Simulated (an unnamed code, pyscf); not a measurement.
`[SiH3]` [doublet] + `[NH3]` -> `[NH2][SiH3]` + `[H]` [doublet], a substitution at N on the doublet surface: H–N broken, N–Si formed. PySCF, gas phase, ωB97X-D3(BJ)/def2-SVP geometries. Wave-function energies: unnamed code, frozen core, RHF or UHF references. In kJ/mol, from the separated reactants.

Cost: rough CPU time of the saddle's run relative to CCSD(T)/cc-pV(D+d)Z, from one job on a shared machine, with the HF step and its search for lower states.

```
level                   barrier  reaction energy  cost
----------------------  -------  ---------------  ----
M06-2X/def2-TZVP          92.75           +27.76     –
B3LYP-D3(BJ)/def2-TZVP    75.88           +39.40     –
CCSD(T)/cc-pV(D+d)Z      111.28           +44.39     1
CCSDT(Q)/cc-pV(D+d)Z        ___              ___    59
CCSD(T)/cc-pV(T+d)Z       99.08           +35.98     7
CCSD(T)/cc-pV(Q+d)Z         ___           +32.84     –
```

Problem. What belongs in the gaps?

Solution. 
- CCSDT(Q)/cc-pV(D+d)Z, barrier: 110.04
- CCSDT(Q)/cc-pV(D+d)Z, reaction energy: +44.58
- CCSD(T)/cc-pV(Q+d)Z, barrier: 93.39

In cc-pV(D+d)Z, going from CCSD(T) to CCSDT(Q) shifts the barrier by -1.24 and the reaction energy by +0.19 kJ/mol. With HF in the quadruple-zeta basis and the correlation energy extrapolated as X⁻³ from X = 3, 4, CCSD(T) gives 91.99 and +30.79; adding the double-zeta shift gives ΔE‡ = 90.75 and ΔE = +30.98 kJ/mol, without core correlation, relativity or geometry relaxation at these levels. On the reactant side the descent ends in a complex, 17.52 kJ/mol under the separated species and 111.62 kJ/mol under the saddle at ωB97X-D3(BJ)/def2-TZVP. One saddle was located; it need not be the lowest between these sides. The angle at the attacked N is 129°.
